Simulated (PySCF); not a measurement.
# C3H6S: core ionisation energies

C3H6S.
SMILES with atom numbers: `[CH3:1][C:2]([CH3:3])=[S:4]`

Theory: delta-SCF UKS SCAN, pcX-2 on the ionised atom, pcseg-1 elsewhere, spin-free X2C (PySCF 2.14.0). These are vertical core ionisation energies against the vacuum level, from separate self-consistent calculations with and without the core hole.

Q: List the computed XPS lines with their assignment.

A: 
| atom(s) | bonded to | level | binding energy (eV) | count |
| --- | --- | --- | --- | --- |
| C1/C3 | C and 3 H | C 1s | 291.11 | 2 |
| S4 | C (double bond) | S 1s | 2476.20 | 1 |

Q: Which photon energy gives electrons from S 1s of S4 a kinetic energy of 200 eV, and what is their de Broglie wavelength?

A: hν = 2476.20 + 200 = 2676.20 eV, recoil neglected; λ = 12.264 Å/√(E/eV) = 0.87 Å.

The first atom of each set that the bonding makes equivalent was ionised and stands for the set. The list is incomplete; no value stands for C 1s of C2 (hole states with ⟨S²⟩ of 1 or more are left out). Geometry: GFN2-xTB; no solvent, vibrations or thermal averaging.

On Arm Neoverse V1, one thread, no GPU, shared host, this took 19 s.
